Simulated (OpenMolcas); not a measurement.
# PO (Phosphorus monoxide), step by step

We compute a single-point energy (doublet PO, ROHF/ANO-R0), then the excited states (doublet PO, CASSCF(5,5)/ANO-R2), then the vertical excitations (doublet PO, CASPT2(5,5)/ANO-R2), then a single-point energy (singlet PO+, CASPT2(4,5)/ANO-R2) of OP. 

The calculation is run with OpenMolcas 26.06.

**1. The system as given**

PO has 2 atoms, charge 0, and is taken as a doublet. As SMILES, `O=[P]`. The coordinates come from a GFN2-xTB relaxation.

Bond lengths: O1–P2 1.455 Å.

**2. The energy at ROHF/ANO-R0 (sfX2C) (run 1)**

File coord.xyz:

```xyz
2

O      0.000000     0.000000     0.000000
P      0.000000     0.000000     1.455090
```

File step1.inp:

```
>>> EXPORT MOLCAS_PRINT=2

&gateway
  coord
  coord.xyz
  basis
  ANO-R0
  group
  NoSym

&seward

&scf
  uhf
  spin
  2
  prorbitals
  0

&rasscf
  fileorb
  $Project.UnaOrb
  spin
  2
  nactel
  1 0 0
  inactive
  11
  ras2
  1
  outorbitals
  Canonical
  orblisting
  Nothing
```

Started as:

```console
$ export MOLCAS_MEM=1860
$ pymolcas step1.inp > step1.log
```

The program printed:

```text
--- Start Module: gateway ---
[...]
--- Stop Module: gateway /rc=_RC_ALL_IS_WELL_ ---
[...]
      Basis functions           14
[...]
--- Start Module: scf ---
[...]
       Convergence after  37 Iterations
[...]
::    Total SCF energy                               -416.2452713220
[...]
      Total spin, S                                     0.6829691771
[...]
--- Stop Module: scf /rc=_RC_ALL_IS_WELL_ ---
[...]
--- Start Module: rasscf ---
[...]
      Number of active orbitals                  1
[...]
      Spin quantum number                      0.5
[...]
      Active orbitals                            1
[...]
      Number of CSFs                             1
[...]
      Number of root(s) required                 1
[...]
      Convergence after 15 iterations
[...]
      printout of CI-coefficients larger than  0.05 for root  1
      energy=    -416.235880
      conf/sym  1     Coeff  Weight
             1  u   1.00000 1.00000
      Natural orbitals and occupation numbers for root  1
      sym 1:   1.000000
      ************************************************************************************************************************
      *                                                    Final results                                                     *
[...]
::    RASSCF root number  1 Total energy:   -416.23588021
[...]
      Total electronic charge=   23.000000
      Total            charge=   -0.000000
[...]
      Dipole Moment (debye):
      Origin of the operator (angstrom)=    0.0000    0.0000    0.9596
                   X= -3.2460E-13               Y= -2.2366E-13               Z=  2.1325E-01           Total=  2.1325E-01
      Quadrupole Moment (debye*angstrom):
[...]
--- Stop Module: rasscf /rc=_RC_ALL_IS_WELL_ ---
[...]
```

It took 3.6 s on 1 thread of Arm Neoverse V1, shared host; peak memory 0.37 GiB.

**3. The excited states at CASSCF(5,5)/ANO-R2 (sfX2C, RICD fitting, 3 states averaged) (run 2)**

coord.xyz is that of step 2.

File step2.input:

```
* OP CASSCF

&GATEWAY
 Coord = coord.xyz
 Basis = ANO-R0
 Group = NoSym

&SEWARD

&RASSCF
 FileOrb = $CurrDir/step1.RasOrb
 Alter = 2
 1 8 10
 1 9 11
 Spin = 2
 Nactel = 5 0 0
 Inactive = 9
 Ras2 = 5
 CIRoot = 3 3 1
 OrbListing = Nothing
>>> COPY $Project.RunFile RUNFIL1
>>> COPY $Project.RasOrb INPORB

&GATEWAY
 Coord = coord.xyz
 Basis = ANO-R2
 Group = NoSym
 RICD

&SEWARD
>>> COPY $Project.RunFile RUNFIL2

&EXPBAS

&RASSCF
 FileOrb = $Project.ExpOrb
 Spin = 2
 Nactel = 5 0 0
 Inactive = 9
 Ras2 = 5
 CIRoot = 3 3 1
 OrbListing = Nothing
```

Started as:

```console
$ export MOLCAS_MEM=1860
$ pymolcas step2.input > step2.log
```

The program printed:

```text
--- Start Module: gateway ---
[...]
--- Stop Module: gateway /rc=_RC_ALL_IS_WELL_ ---
[...]
      Basis functions           14
[...]
      Number of active orbitals                  5
[...]
      Spin quantum number                      0.5
[...]
      Active orbitals                            5
[...]
      Number of CSFs                            75
[...]
      Number of root(s) required                 3
[...]
      Convergence after 11 iterations
[...]
      printout of CI-coefficients larger than  0.05 for root  1
      energy=    -416.322138
      conf/sym  11111     Coeff  Weight
             4  220u0  -0.95789 0.91756
             6  2udu0  -0.06933 0.00481
            10  202u0   0.22976 0.05279
            36  uduud   0.08097 0.00656
            44  uudud   0.07575 0.00574
            59  020u2  -0.07466 0.00557
[...]
      Natural orbitals and occupation numbers for root  1
      sym 1:   1.968579   1.872098   0.127844   1.000000   0.031479
      Natural orbitals and occupation numbers for root  2
      sym 1:   1.967491   1.977307   1.017111   0.005083   0.033009
      Natural orbitals and occupation numbers for root  3
      sym 1:   1.978622   1.002865   0.997134   1.000000   0.021379
      ************************************************************************************************************************
      *                                                    Final results                                                     *
[...]
::    RASSCF root number  1 Total energy:   -416.32213835
::    RASSCF root number  2 Total energy:   -416.27170597
::    RASSCF root number  3 Total energy:   -416.12274641
[...]
      Basis functions           72
[...]
--- Start Module: expbas ---
[...]
--- Stop Module: expbas /rc=_RC_ALL_IS_WELL_ ---
--- Start Module: rasscf ---
[...]
      Convergence after 17 iterations
[...]
      Natural orbitals and occupation numbers for root  1
      sym 1:   1.978146   1.928861   0.070929   1.000000   0.022064
      Natural orbitals and occupation numbers for root  2
      sym 1:   1.979423   1.987101   1.007845   0.004740   0.020890
      Natural orbitals and occupation numbers for root  3
      sym 1:   1.987230   1.008428   0.991569   1.000000   0.012773
      ************************************************************************************************************************
      *                                                    Final results                                                     *
[...]
::    RASSCF root number  1 Total energy:   -416.54154960
::    RASSCF root number  2 Total energy:   -416.50256087
::    RASSCF root number  3 Total energy:   -416.34643615
[...]
      Total electronic charge=   23.000000
      Total            charge=   -0.000000
[...]
      Dipole Moment (debye):
      Origin of the operator (angstrom)=    0.0000    0.0000    0.9596
                   X=  8.4265E-10               Y= -3.9848E-09               Z= -9.6627E-01           Total=  9.6627E-01
      Quadrupole Moment (debye*angstrom):
[...]
--- Stop Module: rasscf /rc=_RC_ALL_IS_WELL_ ---
[...]
```

It took 10 s on 1 thread of Arm Neoverse V1, shared host; peak memory 0.37 GiB.

Run 3 isn't shown in full; the table further down has it.

**4. The singlet cation: a single-point energy at CASPT2(4,5)/ANO-R2 (sfX2C, RICD fitting, ipea shift 0.25 Eh, pt2 variant SS) (run 4)**

File step4.inp:

```
* OP CASPT2
&GATEWAY
Coord
2
angstrom
O        0.000000       0.000000       0.000000
P        0.000000       0.000000       1.455090
Basis = ANO-R2
Group = NoSym
RICD
&SEWARD
&RASSCF
FileOrb = $CurrDir/step2.RasOrb
Spin = 1
Nactel = 4 0 0
Inactive = 9
Ras2 = 5
OrbListing = Nothing
&CASPT2
Imaginary = 0.2
&RASSI
NrOfJobIphs = 1 all
IphNames
JOBMIX
EJob
```

Started as:

```console
$ export MOLCAS_MEM=1860
$ pymolcas step4.inp > step4.log
```

The program printed:

```text
--- Start Module: gateway ---
[...]
--- Stop Module: gateway /rc=_RC_ALL_IS_WELL_ ---
[...]
      Basis functions           72
[...]
      Number of active orbitals                  5
[...]
      Spin quantum number                      0.0
[...]
      Active orbitals                            5
[...]
      Number of CSFs                            50
[...]
      Number of root(s) required                 1
[...]
      Convergence after 67 iterations
[...]
      printout of CI-coefficients larger than  0.05 for root  1
      energy=    -416.285450
      conf/sym  11111     Coeff  Weight
             1  22000  -0.96639 0.93391
             8  20200   0.13703 0.01878
            17  udu0d   0.11858 0.01406
            25  02002   0.13529 0.01830
            27  uud0d   0.10645 0.01133
      Natural orbitals and occupation numbers for root  1
      sym 1:   1.932121   1.931987   0.067592   0.001678   0.066623
      ************************************************************************************************************************
      *                                                    Final results                                                     *
[...]
::    RASSCF root number  1 Total energy:   -416.28544960
[...]
      Total electronic charge=   22.000000
      Total            charge=    1.000000
[...]
      Dipole Moment (debye):
      Origin of the operator (angstrom)=    0.0000    0.0000    0.9596
                   X= -2.3930E-06               Y=  1.3868E-05               Z=  3.3500E+00           Total=  3.3500E+00
      Center of Charge (angstrom)
[...]
--- Start Module: caspt2 ---
[...]
      E2 (Variational):          -0.2638206244
      Total energy:            -416.5492702207
[...]
      Reference weight:           0.92899
[...]
::    CASPT2 Root  1     Total energy:   -416.54927022
[...]
--- Stop Module: caspt2 /rc=_RC_ALL_IS_WELL_ ---
--- Start Module: rassi ---
[...]
 ###    WARNING: EJOB used when HEFF is available, possible                  ###
 ###    extra interaction between states is ignored!                         ###
 ###############################################################################
[...]
::    RASSI State    1     Total energy:    -416.54927022073753
[...]
  SPIN-FREE ENERGIES:
  (Shifted by EMIN (a.u.) =       -416.5492702207)
 SF State       Relative EMIN(au)   Rel lowest level(eV)    D:o, cm**(-1)      Abs_M
     1             0.0000000000        0.0000000000              0.0000         0.0
[...]
--- Stop Module: rassi /rc=_RC_ALL_IS_WELL_ ---
[...]
```

Run time: 14 s. Hardware: 1 thread of Arm Neoverse V1, shared host; peak memory 0.083 GiB.

**5. All runs side by side**

| run | level | integral approximation | task | partner | energy (Eh) | dipole moment (D) of the reference | wall time |
| --- | --- | --- | --- | --- | --- | --- | --- |
| 1 | ROHF/ANO-R0 (sfX2C) | none | energy | base | -416.235880 | 0.21 | 3.6 s |
| 2 | CASSCF(5,5)/ANO-R2 (sfX2C, RICD fitting, 3 states averaged) | RICD | excited | base | – | – | 10 s |
| 3 | CASPT2(5,5)/ANO-R2 (sfX2C, RICD fitting, ipea shift 0.25 Eh, pt2 variant MS, 3 states averaged) | RICD | excited | base | – | – | 7.8 s |
| 4 | CASPT2(4,5)/ANO-R2 (sfX2C, RICD fitting, ipea shift 0.25 Eh, pt2 variant SS) | RICD | energy | cation | – | – | 14 s |

**6. Outcome**

| quantity | value |
| --- | --- |
| run 1, ROHF/ANO-R0: total energy | -416.23588 Eh |
| run 1, ROHF/ANO-R0: dipole moment | 0.21 D |

In words: In run 1 the basis is minimal, so the values are rough. All runs together took 35 s, the longest 14 s. 3 of the 4 runs ended normally but are set aside, since settings or state are in doubt.
